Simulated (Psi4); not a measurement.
# C3H7N (cyclopropylamine) at TPSSh/6-31G(d) (spherical functions)

Aim: the energy change on altering one bond length of C3H7N (cyclopropylamine) at TPSSh/6-31G* (spherical functions), from 2 runs. 

The results are computed with Psi4 1.11.

5 further runs of the same task are left out: 4 that didn't finish, 1 set aside as unsound or not needed.

**1. Starting point**

C3H7N has 11 atoms, charge 0, and is taken as a singlet. As SMILES, `NC1CC1`. The shape is that of a PBE0-D4/def2-TZVP optimisation. This is one conformer, not always the lowest.

Bond lengths: N1–C2 1.432 Å, C2–C3 1.495 Å, C2–C4 1.495 Å, C3–C4 1.500 Å, N1–H5 1.012 Å, N1–H6 1.012 Å, C2–H7 1.090 Å, C3–H8 1.083 Å, C3–H9 1.083 Å, C4–H10 1.083 Å, C4–H11 1.083 Å. Some angles: N1–C2–C3 116.9°, N1–C2–C4 116.9°, C3–C2–C4 60.2°, C2–C3–C4 59.9°, C2–C4–C3 59.9°, N1–C2–H7 118.3°, C3–C2–H7 115.8°, C4–C2–H7 115.8°, C2–N1–H5 111.1°, C2–N1–H6 111.1°.

**2. A single-point energy at TPSSh/6-31G(d) (spherical functions)**

c3h7n.in reads:

```
memory 2200 mb

molecule geom {
  0 1
  N
  C 1 r2
  C 2 r3 1 a3
  C 2 r4 1 a4 3 d4
  H 1 r5 2 a5 3 d5
  H 1 r6 5 a6 2 d6
  H 2 r7 1 a7 5 d7
  H 3 r8 2 a8 7 d8
  H 3 r9 8 a9 2 d9
  H 4 r10 2 a10 7 d10
  H 4 r11 10 a11 2 d11

  r2 = 1.432445
  r3 = 1.495339
  a3 = 116.88573
  r4 = 1.49534
  a4 = 116.88517
  d4 = 68.41411
  r5 = 1.012392
  a5 = 111.06645
  d5 = -154.2781
  r6 = 1.012396
  a6 = 107.71392
  d6 = 121.82929
  r7 = 1.090401
  a7 = 118.34783
  d7 = 59.92836
  r8 = 1.082696
  a8 = 118.39021
  d8 = 2.10652
  r9 = 1.082533
  a9 = 115.36231
  d9 = -144.45673
  r10 = 1.082699
  a10 = 118.3906
  d10 = -2.10638
  r11 = 1.082533
  a11 = 115.36208
  d11 = 144.45678
  units angstrom
  symmetry c1
}

set basis 6-31G*
set puream true
set e_convergence 1e-09
set d_convergence 1e-08
set scf_type pk
set dft_radial_points 99
set dft_spherical_points 590

result, w = energy('tpssh', return_wfn=True)
oeprop(w, 'LOWDIN_CHARGES', 'WIBERG_LOWDIN_INDICES', 'MULLIKEN_CHARGES', title='TPSSH')
```

The run is started by

```
$ psi4 -n 1 c3h7n.in c3h7n.out
```

c3h7n.out, shortened:

```text
[...]
  Running in c1 symmetry.
[...]
  Nuclear repulsion =  125.756689201015021
[...]
  Multiplicity = 1
[...]
  Nalpha       = 16
  Nbeta        = 16
[...]
    Number of basis functions: 70
[...]
   @RKS iter   1:  -172.88602761760887    2.53454e-02   1.20506e-02 DIIS/ADIIS
[...]
   @RKS iter  11:  -173.25081390651724   -9.09495e-13   1.46627e-09 DIIS
[...]
    Orbital Energies [Eh]
    ---------------------
    Doubly Occupied:
       1A    -14.234448     2A    -10.137002     3A    -10.104906
       4A    -10.104750     5A     -0.872971     6A     -0.786520
       7A     -0.574086     8A     -0.552363     9A     -0.481874
      10A     -0.453408    11A     -0.436009    12A     -0.369919
      13A     -0.339650    14A     -0.279395    15A     -0.260166
      16A     -0.210357
[...]
  @RKS Final Energy:  -173.25081390651724
   => Energetics <=
    Nuclear Repulsion Energy =            125.7566892010150212
    One-Electron Energy =                -481.5359015117489889
    Two-Electron Energy =                 205.9619175504799671
    DFT Exchange-Correlation Energy =     -23.4335191462632544
    Empirical Dispersion Energy =           0.0000000000000000
    VV10 Nonlocal Energy =                  0.0000000000000000
    Total Energy =                       -173.2508139065172372
[...]
 Multipole Moments:
 ------------------------------------------------------------------------------------
     Multipole            Electronic (a.u.)      Nuclear  (a.u.)        Total (a.u.)
 ------------------------------------------------------------------------------------
 L = 1.  Multiply by 2.5417464519 to convert [e a0] to [Debye]
 Dipole X            :         -0.1920420           -0.0993810           -0.2914230
 Dipole Y            :          0.2824760            0.1462662            0.4287421
 Dipole Z            :         -0.5732563            0.5946255            0.0213693
 Magnitude           :                                                    0.5188486
[...]
  Mulliken Charges: (a.u.)
   Center  Symbol    Alpha    Beta     Spin     Total
       1     N     3.87227  3.87227  0.00000 -0.74454
       2     C     3.01000  3.01000  0.00000 -0.02000
       3     C     3.17087  3.17087  0.00000 -0.34174
       4     C     3.17087  3.17087  0.00000 -0.34174
       5     H     0.34458  0.34458  0.00000  0.31085
       6     H     0.34458  0.34458  0.00000  0.31084
       7     H     0.42867  0.42867  0.00000  0.14267
       8     H     0.41815  0.41815  0.00000  0.16370
       9     H     0.41093  0.41093  0.00000  0.17813
      10     H     0.41815  0.41815  0.00000  0.16370
      11     H     0.41093  0.41093  0.00000  0.17813
[...]
```

It took 50 s on 1 thread of AMD EPYC 7B13 (Zen 3), shared host; peak memory 1.2 GiB.

**3. The distorted shape: energy and forces at TPSSh/6-31G(d) (spherical functions)**

calc.py reads:

```python
import psi4

psi4.set_memory('2200 MB')
psi4.set_num_threads(1)
psi4.core.set_output_file('run.log', False)

mol = psi4.geometry("""
0 1
N
C 1 1.432445
C 2 1.495339 1 116.88573
C 2 1.49534 1 116.88517 3 68.41411
H 1 1.012392 2 111.06645 3 -154.2781
H 1 1.012396 5 107.71392 2 121.82929
H 2 1.254 1 118.34783 5 59.92837
H 3 1.082696 2 118.39021 7 2.10651
H 3 1.082533 8 115.36231 2 -144.45673
H 4 1.082699 2 118.3906 7 -2.10639
H 4 1.082533 10 115.36208 2 144.45678
units angstrom
symmetry c1
""")

psi4.set_options({
    'basis': '6-31G*',
    'reference': 'rks',
    'puream': True,
    'e_convergence': 1e-09,
    'd_convergence': 1e-08,
    'scf_type': 'pk',
    'dft_radial_points': 99,
    'dft_spherical_points': 590,
})

energy_value = psi4.gradient('tpssh', molecule=mol)
print('gradient / Eh bohr^-1')
print(energy_value.np.round(6))
for k, v in sorted(psi4.core.scalar_variables().items()):
    print(f'{k:45s} {v:18.10f}')
```

The run is started by

```
$ python calc.py
```

run.log, shortened:

```text
[...]
  Running in c1 symmetry.
[...]
  Nuclear repulsion =  125.069417994249093
[...]
  Multiplicity = 1
[...]
  Nalpha       = 16
  Nbeta        = 16
[...]
    Number of basis functions: 70
[...]
   @RKS iter   1:  -172.86481443554919   -7.18376e-03   1.21925e-02 DIIS/ADIIS
[...]
   @RKS iter  11:  -173.23999404698208   -8.24230e-13   1.51772e-09 DIIS
[...]
    Orbital Energies [Eh]
    ---------------------
    Doubly Occupied:
       1A    -14.239177     2A    -10.152989     3A    -10.106995
       4A    -10.106840     5A     -0.874268     6A     -0.788632
       7A     -0.575576     8A     -0.542514     9A     -0.475371
      10A     -0.456397    11A     -0.434501    12A     -0.360483
      13A     -0.340970    14A     -0.280944    15A     -0.261751
      16A     -0.212280
[...]
  @RKS Final Energy:  -173.23999404698208
   => Energetics <=
    Nuclear Repulsion Energy =            125.0694179942490933
    One-Electron Energy =                -480.1497112962380811
    Two-Electron Energy =                 205.2239767855452897
    DFT Exchange-Correlation Energy =     -23.3836775305383604
    Empirical Dispersion Energy =           0.0000000000000000
    VV10 Nonlocal Energy =                  0.0000000000000000
    Total Energy =                       -173.2399940469820763
[...]
  -Total Gradient:
     Atom            X                  Y                   Z
    ------   -----------------  -----------------  -----------------
       1       -0.003587623900     0.005285523038    -0.001078899745
       2        0.033665804565    -0.049529508921    -0.024848192894
       3        0.004903489633     0.004848832396    -0.002278842939
       4       -0.006312985281    -0.002776305036    -0.002280614839
       5       -0.001962786284    -0.005317368501     0.001773007223
       6        0.005662905337    -0.000131298146     0.001772991100
       7       -0.030888869121     0.045440653243     0.028348746843
       8        0.001137673534     0.000685465389    -0.001935922752
       9        0.000485516702     0.002011133507     0.001230472116
      10       -0.001054968412    -0.000804942597    -0.001934143089
      11       -0.002048654255     0.000288546009     0.001230617148
[...]
```

Standard output:

```text
gradient / Eh bohr^-1
[[-0.003588  0.005286 -0.001079]
 [ 0.033666 -0.04953  -0.024848]
 [ 0.004903  0.004849 -0.002279]
 [-0.006313 -0.002776 -0.002281]
 [-0.001963 -0.005317  0.001773]
 [ 0.005663 -0.000131  0.001773]
 [-0.030889  0.045441  0.028349]
 [ 0.001138  0.000685 -0.001936]
 [ 0.000486  0.002011  0.00123 ]
 [-0.001055 -0.000805 -0.001934]
 [-0.002049  0.000289  0.001231]]
CURRENT ENERGY                                   -173.2399940470
CURRENT REFERENCE ENERGY                         -173.2399940470
DD SOLVATION ENERGY                                 0.0000000000
DFT FUNCTIONAL TOTAL ENERGY                      -173.2399940470
DFT TOTAL ENERGY                                 -173.2399940470
DFT VV10 ENERGY                                     0.0000000000
DFT XC ENERGY                                     -23.3836775305
GRID ELECTRONS ALPHA                               15.9999989822
GRID ELECTRONS BETA                                15.9999989822
GRID ELECTRONS TOTAL                               31.9999979643
NUCLEAR REPULSION ENERGY                          125.0694179942
ONE-ELECTRON ENERGY                              -480.1497112962
PCM POLARIZATION ENERGY                             0.0000000000
PE ENERGY                                           0.0000000000
SCF ITERATION ENERGY                             -173.2399940470
SCF ITERATIONS                                     11.0000000000
SCF TOTAL ENERGY                                 -173.2399940470
TWO-ELECTRON ENERGY                               205.2239767855
XC GRID RADIAL POINTS                              99.0000000000
XC GRID SPHERICAL POINTS                          590.0000000000
XC GRID TOTAL POINTS                           600908.0000000000
```

Wall time 56 s (1 thread of AMD EPYC 7B13 (Zen 3), shared host); peak memory 1.2 GiB.

**4. Outcome**

At TPSSh/6-31G* (spherical functions):

| quantity | value |
| --- | --- |
| first shape: total energy | -173.25081 Eh |
| first shape: dipole moment | 1.32 D |
| first shape: HOMO energy | -5.72 eV |
| first shape: LUMO energy | 2.54 eV |
| first shape: HOMO–LUMO gap | 8.26 eV |
| distorted shape: total energy | -173.23999 Eh |
| distorted shape: dipole moment | 1.10 D |
| distorted shape: HOMO energy | -5.78 eV |
| distorted shape: LUMO energy | 2.17 eV |
| distorted shape: HOMO–LUMO gap | 7.94 eV |
| distorted shape: largest force on an atom | 3.334 eV/Å |
| energy change with the C2–H7 bond stretched from 1.090 to 1.254 Å | 0.294 eV |

With the C2–H7 bond stretched from 1.090 to 1.254 Å the energy rises by 0.29 eV (28.4 kJ/mol). The first shape isn't relaxed at this level, so the change isn't measured from a minimum.
